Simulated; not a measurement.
# BLYP/6-31G(d) (spherical functions) run of C5H10S (thiane)

What is the vertical singlet–triplet gap of C5H10S (thiane) at BLYP/6-31G* (spherical functions)? 

Program for the calculation: unnamed code.

29 further runs of the same task are left out: 29 set aside as unsound or not needed. Runs told in other sessions of the task aren't counted.

**1. The structure to begin with**

C5H10S has 16 atoms, charge 0, and is taken as a singlet. As SMILES, `C1CCSCC1`. Geometry: relaxed at PBE0-D4/def2-TZVP. This is one conformer, not always the lowest.

Bond lengths: C1–C2 1.523 Å, C2–C3 1.518 Å, C3–S4 1.805 Å, S4–C5 1.805 Å, C1–C6 1.523 Å, C5–C6 1.518 Å, C1–H7 1.094 Å, C1–H8 1.098 Å, C2–H9 1.095 Å, C2–H10 1.096 Å, C3–H11 1.092 Å, C3–H12 1.095 Å, C5–H13 1.095 Å, C5–H14 1.092 Å, C6–H15 1.096 Å, C6–H16 1.095 Å. Some angles: C1–C2–C3 112.6°, C2–C1–C6 113.2°, C2–C3–S4 112.7°, C3–S4–C5 98.0°, S4–C5–C6 112.7°, C1–C6–C5 112.6°, C1–C2–H9 109.7°, C1–C2–H10 109.5°, C3–C2–H9 109.0°, C3–C2–H10 108.9°.

**2. A single-point energy at BLYP/6-31G(d) (spherical functions)**

The input, run.yaml:

```yaml
crystal:
  periodic: [false, false, false]
  atoms:
    - {symbol: C, position_ang: [-0.398760, -0.017830, 1.126410]}
    - {symbol: C, position_ang: [1.071790, -0.296150, 0.844950]}
    - {symbol: C, position_ang: [1.296880, -0.907950, -0.526420]}
    - {symbol: S, position_ang: [0.739300, 0.163020, -1.867850]}
    - {symbol: C, position_ang: [-0.957030, 0.410440, -1.303460]}
    - {symbol: C, position_ang: [-1.031310, 0.934030, 0.119910]}
    - {symbol: H, position_ang: [-0.506890, 0.391650, 2.134830]}
    - {symbol: H, position_ang: [-0.950800, -0.966620, 1.117870]}
    - {symbol: H, position_ang: [1.643940, 0.634730, 0.917590]}
    - {symbol: H, position_ang: [1.467470, -0.976990, 1.606950]}
    - {symbol: H, position_ang: [2.358650, -1.083230, -0.711850]}
    - {symbol: H, position_ang: [0.786590, -1.874030, -0.605850]}
    - {symbol: H, position_ang: [-1.504860, -0.533680, -1.395820]}
    - {symbol: H, position_ang: [-1.401590, 1.116260, -2.008200]}
    - {symbol: H, position_ang: [-2.082070, 1.099260, 0.383240]}
    - {symbol: H, position_ang: [-0.531290, 1.907100, 0.167690]}
basis:
  gaussian: {orbitals: 6-31G_st_-spherical.json}
hamiltonian: {xc: {name: BLYP}}
output: {orbitals: {seedname: orbitals}}
accuracy: high
```

The basis set 6-31G* is read from a file made from the Basis Set Exchange's data (not shown).

Run with:

```sh
dft run run.yaml --threads 1 --pin off --max-ram 3480MiB --events-out events.jsonl --progress --plain --runs-dir runs
```

Log:

```text
Warning: RAYON_NUM_THREADS=1 ignored (pool sized by the plan → 1); use --threads N
Functional definition: BLYP
  name "BLYP"
  parameter beta = 0.0042
  parameter a = 0.04918
  parameter b = 0.132
  parameter c = 0.2533
  parameter d = 0.349
  exchange = b88_x(beta = beta)
  correlation = lyp_c(a = a, b = b, c = c, d = d)
2807 factors; integrals over basis functions are off by at most 4.1e-9 eV
mean field evaluation 1: about -16166.0408 eV, gradient 7.3e1 eV
mean field evaluation 2: about -16141.6894 eV, gradient 1.2e2 eV
mean field evaluation 4: about -16179.4916 eV, gradient 3.2e0 eV
mean field evaluation 8: about -16179.4967 eV, gradient 2.0e-1 eV
mean field evaluation 16: about -16179.4969 eV, gradient 2.9e-5 eV
mean field -16179.49685280 eV, -594.5855424835 hartree, gradient 2.5e-8 eV, S^2 0.000000; 0 other end points of the search recorded, 0 dependent functions left out
reference -16179.49690822 eV, -594.5855445202 hartree; 28, 28 occupied and 80, 80 virtual orbitals, 2807 factors
Total energy: -16179.49690822 eV, -594.5855445202 hartree
```

It took 16 s on 1 thread of Arm Neoverse V1, shared host; peak memory 0.37 GiB.

**3. The triplet**

The input, input.yaml:

```yaml
basis:
  gaussian:
    orbitals: 6-31G_st_-spherical.json
crystal:
  periodic: [false, false, false]
  atoms:
    - symbol: C
      position_ang: [-0.398760, -0.017830, 1.126410]
    - symbol: C
      position_ang: [1.071790, -0.296150, 0.844950]
    - symbol: C
      position_ang: [1.296880, -0.907950, -0.526420]
    - symbol: S
      position_ang: [0.739300, 0.163020, -1.867850]
    - symbol: C
      position_ang: [-0.957030, 0.410440, -1.303460]
    - symbol: C
      position_ang: [-1.031310, 0.934030, 0.119910]
    - symbol: H
      position_ang: [-0.506890, 0.391650, 2.134830]
    - symbol: H
      position_ang: [-0.950800, -0.966620, 1.117870]
    - symbol: H
      position_ang: [1.643940, 0.634730, 0.917590]
    - symbol: H
      position_ang: [1.467470, -0.976990, 1.606950]
    - symbol: H
      position_ang: [2.358650, -1.083230, -0.711850]
    - symbol: H
      position_ang: [0.786590, -1.874030, -0.605850]
    - symbol: H
      position_ang: [-1.504860, -0.533680, -1.395820]
    - symbol: H
      position_ang: [-1.401590, 1.116260, -2.008200]
    - symbol: H
      position_ang: [-2.082070, 1.099260, 0.383240]
    - symbol: H
      position_ang: [-0.531290, 1.907100, 0.167690]
magnetization:
  spin_polarized: true
  initial_magnetization: 2
hamiltonian:
  xc: {name: BLYP}
accuracy: high
output: {orbitals: {seedname: orbitals}}
```

The basis set 6-31G* is read from a file made from the Basis Set Exchange's data (not shown).

Run with:

```sh
dft run input.yaml --threads 1 --pin off --max-ram 3480MiB --events-out events.jsonl --progress --plain --runs-dir runs
```

Log:

```text
Warning: RAYON_NUM_THREADS=1 ignored (pool sized by the plan → 1); use --threads N
Functional definition: BLYP
  name "BLYP"
  parameter beta = 0.0042
  parameter a = 0.04918
  parameter b = 0.132
  parameter c = 0.2533
  parameter d = 0.349
  exchange = b88_x(beta = beta)
  correlation = lyp_c(a = a, b = b, c = c, d = d)
2807 factors; integrals over basis functions are off by at most 4.1e-9 eV
mean field evaluation 1: about -16159.3916 eV, gradient 5.4e1 eV
mean field evaluation 2: about -16120.8197 eV, gradient 9.7e1 eV
mean field evaluation 4: about -16174.1289 eV, gradient 5.3e0 eV
mean field evaluation 8: about -16174.2796 eV, gradient 3.7e-1 eV
mean field evaluation 16: about -16174.2804 eV, gradient 2.7e-4 eV
mean field evaluation 32: about -16170.8990 eV, gradient 1.1e1 eV
mean field -16174.28038771 eV, -594.3938409273 hartree, gradient 7.0e-8 eV, S^2 2.001733; 3 other end points of the search recorded, 0 dependent functions left out
reference -16174.28044411 eV, -594.3938430000 hartree; 29, 27 occupied and 79, 81 virtual orbitals, 2807 factors
Total energy: -16174.28044411 eV, -594.3938430000 hartree
```

It took 38 s on 1 thread of Arm Neoverse V1, shared host; peak memory 0.5 GiB.

**4. Results**

Level: BLYP/6-31G* (spherical functions).

| quantity | value |
| --- | --- |
| singlet: total energy | -594.58554 Eh |
| singlet: HOMO energy | -4.61 eV |
| singlet: LUMO energy | 0.76 eV |
| singlet: HOMO–LUMO gap | 5.37 eV |
| triplet: total energy | -594.39384 Eh |
| triplet: HOMO energy (highest over α and β) | 0.25 eV |
| triplet: ⟨S²⟩ | 2.002 |
| vertical energy of the triplet above the singlet | 5.216 eV |

At this shape the triplet lies 5.22 eV (120 kcal/mol) above the singlet.
